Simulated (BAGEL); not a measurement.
**One shape, several levels: BClH2 (BH2Cl)**

Aim: a comparison of 6 runs (HF/3-21G, HF/def2-SVP, B3LYP/6-31G*, PBE0/def2-SVP, CASSCF(12,10)/cc-pVTZ) of BClH2 (BH2Cl). 

Program for the calculation: BAGEL 1.2.2.

## 1. The system as given

The species is BClH2 (4 atoms), typed as a singlet with charge 0. SMILES: `[H]B([H])Cl`. The shape comes from GFN2-xTB, which is rough for such elements, and wasn't checked as a minimum.

Bond lengths: B1–Cl4 1.673 Å, B1–H2 1.172 Å, B1–H3 1.172 Å. Angles: H2–B1–Cl4 119.1°, H3–B1–Cl4 119.0°, H2–B1–H3 121.9°.

## 2. A single-point energy at HF/3-21G (run 1)

input.json reads:

```json
{ "bagel": [

{
  "title": "molecule",
  "basis": "3-21g",
  "df_basis": "qzvpp-jkfit",
  "angstrom": false,
  "geometry": [
    { "atom": "B", "xyz": [  0.13097692,  0.21622246, -0.00077479 ] },
    { "atom": "H", "xyz": [  2.34343047,  0.13364143,  0.02936634 ] },
    { "atom": "H", "xyz": [ -0.96778544,  2.13839519, -0.03581031 ] },
    { "atom": "Cl", "xyz": [ -1.50664084, -2.48827798,  0.00723765 ] }
  ]
},
{ "title": "hf", "df": false },
{ "title": "print", "file": "orbitals.molden", "orbitals": true }

]}
```

On the command line:

```bash
$ BAGEL_NUM_THREADS=1 BAGEL input.json > input.out
```

Standard output:

```text
* using 1 threads per process

  ===============================================================
  ===============================================================

  *** Geometry ***

  { "atom" : "B", "xyz" : [      0.130977,      0.216222,     -0.000775 ] },
  { "atom" : "H", "xyz" : [      2.343430,      0.133641,      0.029366 ] },
  { "atom" : "H", "xyz" : [     -0.967785,      2.138395,     -0.035810 ] },
  { "atom" : "Cl", "xyz" : [     -1.506641,     -2.488278,      0.007238 ] },

  Number of auxiliary basis functions:      239

  Since a DF basis is specified, we compute 2- and 3-index integrals:
    o Being stored without compression. Storage requirement is 0.001 GB

  Number of basis functions:       26
  Number of electrons      :       24

    * METHOD: MOLECULE                             0.04

  *** RHF ***

  === Nuclear Repulsion ===
    38.9580455997

      * DIIS with orbital gradients will be used.

  === RHF iteration (3-21g) ===
      0       -479.77270998          0.07346247           0.01
      1       -482.77545561          0.03768941           0.01
      2       -482.99354187          0.00715882           0.01
      3       -483.00294003          0.00200715           0.01
      4       -483.00372216          0.00056228           0.01
      5       -483.00379650          0.00015329           0.01
      6       -483.00380178          0.00003395           0.01
      7       -483.00380207          0.00000339           0.01
      8       -483.00380207          0.00000046           0.01
      9       -483.00380207          0.00000009           0.01
     10       -483.00380207          0.00000001           0.01
     11       -483.00380207          0.00000000           0.01
    * SCF iteration converged.

    * Permanent dipole moment:
           (   -0.273109,    -0.450958,     0.001425) a.u.

    * METHOD: HF                                   0.14

    * METHOD: PRINT                                0.00

  ===============================================================
```

Run time: 0.3 s. Hardware: 1 thread of Arm Neoverse V1, shared host.

## 3. A single-point energy at HF/def2-SVP (run 2)

input.json reads:

```json
{ "bagel" : [

{
  "title" : "molecule",
  "basis" : "svp",
  "df_basis" : "qzvpp-jkfit",
  "angstrom" : "true",
  "geometry" : [
    { "atom" : "B", "xyz" : [    0.069310,    0.114420,   -0.000410 ] },
    { "atom" : "H", "xyz" : [    1.240090,    0.070720,    0.015540 ] },
    { "atom" : "H", "xyz" : [   -0.512130,    1.131590,   -0.018950 ] },
    { "atom" : "Cl", "xyz" : [   -0.797280,   -1.316740,    0.003830 ] }
  ]
},
{ "title" : "hf", "charge" : 0, "df" : "false" },
{ "title" : "print", "file" : "orbitals.molden", "orbitals" : "true" }

]}
```

On the command line:

```bash
$ BAGEL_NUM_THREADS=1 BAGEL input.json > input.out
```

Standard output:

```text
* using 1 threads per process

  ===============================================================
  ===============================================================

  *** Geometry ***

  { "atom" : "B", "xyz" : [      0.130977,      0.216222,     -0.000775 ] },
  { "atom" : "H", "xyz" : [      2.343430,      0.133641,      0.029366 ] },
  { "atom" : "H", "xyz" : [     -0.967785,      2.138395,     -0.035810 ] },
  { "atom" : "Cl", "xyz" : [     -1.506641,     -2.488278,      0.007238 ] },

  Number of auxiliary basis functions:      239

  Since a DF basis is specified, we compute 2- and 3-index integrals:
    o Being stored without compression. Storage requirement is 0.003 GB

  Number of basis functions:       42
  Number of electrons      :       24

    * METHOD: MOLECULE                             0.05

  *** RHF ***

  === Nuclear Repulsion ===
    38.9580455772

      * DIIS with orbital gradients will be used.

  === RHF iteration (svp) ===
      0       -481.30928191          0.07137243           0.04
      1       -484.75635346          0.04536568           0.04
      2       -485.17761219          0.01063995           0.04
      3       -485.19899526          0.00293360           0.04
      4       -485.20114926          0.00064567           0.04
      5       -485.20126295          0.00014532           0.03
      6       -485.20127135          0.00004476           0.03
      7       -485.20127235          0.00001234           0.03
      8       -485.20127242          0.00000222           0.03
      9       -485.20127242          0.00000068           0.03
     10       -485.20127242          0.00000018           0.03
     11       -485.20127242          0.00000004           0.03
     12       -485.20127242          0.00000001           0.03
     13       -485.20127242          0.00000000           0.03
    * SCF iteration converged.

    * Permanent dipole moment:
           (   -0.103655,    -0.171099,     0.000600) a.u.

    * METHOD: HF                                   0.54

    * METHOD: PRINT                                0.01

  ===============================================================
```

Wall time 0.72 s (1 thread of Arm Neoverse V1, shared host).

Runs 3 to 5 aren't shown in full; the table further down has their settings and results.

## 4. Energy and forces at CASSCF(12,10)/cc-pVTZ (density fitting with cc-pvtz-jkfit) (run 6)

input.json reads:

```json
{ "bagel" : [

{
  "title" : "molecule",
  "basis" : "cc-pvtz.json",
  "df_basis" : "cc-pvtz-jkfit",
  "angstrom" : "false",
  "geometry" : [
    { "atom" : "B", "xyz" : [     0.13097692,     0.21622246,    -0.00077479 ] },
    { "atom" : "H", "xyz" : [     2.34343047,     0.13364143,     0.02936634 ] },
    { "atom" : "H", "xyz" : [    -0.96778544,     2.13839519,    -0.03581031 ] },
    { "atom" : "Cl", "xyz" : [    -1.50664084,    -2.48827798,     0.00723765 ] }
  ]
},

{ "title" : "hf" },

{
  "title" : "force",
  "method" : [
    {
      "title" : "casscf",
      "nstate" : 1,
      "nact" : 10,
      "nclosed" : 6,
      "maxiter" : 200,
      "natocc" : "true"
    }
  ]
}

]}
```

The basis set cc-pVTZ is read from a file made from the Basis Set Exchange's data (not shown).

On the command line:

```bash
$ BAGEL_NUM_THREADS=1 BAGEL input.json > input.out
```

Standard output:

```text
* using 1 threads per process

  ===============================================================
  ===============================================================

  *** Geometry ***

  { "atom" : "B", "xyz" : [      0.130977,      0.216222,     -0.000775 ] },
  { "atom" : "H", "xyz" : [      2.343430,      0.133641,      0.029366 ] },
  { "atom" : "H", "xyz" : [     -0.967785,      2.138395,     -0.035810 ] },
  { "atom" : "Cl", "xyz" : [     -1.506641,     -2.488278,      0.007238 ] },

  Number of auxiliary basis functions:      260

  Since a DF basis is specified, we compute 2- and 3-index integrals:
    o Being stored without compression. Storage requirement is 0.018 GB

  Number of basis functions:       92
  Number of electrons      :       24

    * METHOD: MOLECULE                             0.08

  *** RHF ***

  === Nuclear Repulsion ===
    38.9580455997

      * DIIS with orbital gradients will be used.

  === RHF iteration (cc-pvtz.json) ===
      0       -485.36508231          0.00891441           0.02
      1       -485.39200163          0.00271867           0.02
      2       -485.39425962          0.00074997           0.02
[... 8 lines of this table left out ...]
     11       -485.39454995          0.00000000           0.02
    * SCF iteration converged.

    * Permanent dipole moment:
           (   -0.124348,    -0.205283,     0.000684) a.u.

    * METHOD: HF                                   0.27

  The gradients will be computed analytically.
  ---------------------------
      CASSCF calculation
  ---------------------------

    * nstate   :      1
    * nclosed  :      6
    * nact     :     10
    * nvirt    :     76
  === CASSCF iteration (cc-pvtz.json) ===

    * Using the second-order algorithm

      0  0      -485.40058458     6.73e-04      0.57

      1  0      -485.42357792     1.58e-03      0.72
[... 79 lines of this table left out ...]
     41  0      -485.46350276     8.39e-09      0.73

    * Second-order optimization converged. *

     guess   0:   closed 111111....           open ..........

  === FCI iteration ===

      0  0      -485.39370321     1.68e-03      0.04
      1  0      -485.45867040     5.26e-04      0.04
      2  0      -485.46323358     1.38e-04      0.04
[... 9 lines of this table left out ...]
     12  0 *    -485.46350276     4.00e-11      0.04

     * ci vector, state   0, <S^2> = -0.0000
       222222....     0.9800025384
       22222.2...    -0.0621196427
       2222.2.2..    -0.0590526015
       222.22..2.    -0.0552320090

  * Nuclear energy gradient

    o Atom   0
        x         -0.0116642725
        y         -0.0193273782
        z          0.0000382378
    o Atom   1
        x         -0.0174509231
        y         -0.0007486089
        z         -0.0002136464
    o Atom   2
        x          0.0074058524
        y         -0.0157805422
        z          0.0002754384
    o Atom   3
        x          0.0217093433
        y          0.0358565293
        z         -0.0001000298
  * Gradient computed with                              0.56

    * METHOD: FORCE                               32.36

  ===============================================================
```

It took 33 s on 1 thread of Arm Neoverse V1, shared host; peak memory 0.11 GiB.

## 5. The series

| run | level | integral approximation | task | gradient kind | energy (Eh) | dipole moment (D) | wall time |
| --- | --- | --- | --- | --- | --- | --- | --- |
| 1 | HF/3-21G | none | energy | – | -483.003802 | 1.34 | 0.3 s |
| 2 | HF/def2-SVP | none | energy | – | -485.201272 | 0.51 | 0.72 s |
| 3 | B3LYP/6-31G* (density fitting with qzvpp-jkfit, spherical functions) | qzvpp-jkfit | gradient | analytic | -486.262461 | 0.41 | 1.9 s |
| 4 | B3LYP/6-31G* (density fitting with qzvpp-jkfit, Cartesian functions) | qzvpp-jkfit | gradient | analytic | -486.266256 | 0.41 | 2 s |
| 5 | PBE0/def2-SVP (density fitting with qzvpp-jkfit) | qzvpp-jkfit | energy | – | -485.905645 | 0.15 | 1.2 s |
| 6 | CASSCF(12,10)/cc-pVTZ (density fitting with cc-pvtz-jkfit) | cc-pvtz-jkfit | gradient | analytic | -485.463503 | – | 33 s |

## 6. What came out

| quantity | value |
| --- | --- |
| run 6: total energy | -485.46350 Eh |
| run 6: largest force on an atom | 2.155 eV/Å |

What this shows: Among the runs that give it from their own density at one geometry, the dipole moment runs from 0.15 D (PBE0/def2-SVP) to 1.34 D (HF/3-21G). Basis or surroundings differ between these two runs. Among the runs that give it from their own density at one geometry, the HOMO–LUMO gap runs from 6.96 eV (PBE0/def2-SVP) to 14.06 eV (HF/def2-SVP). Exact exchange widens orbital gaps. Totals of different functionals can't be ranked against each other. All runs together took 39 s, the longest 33 s.
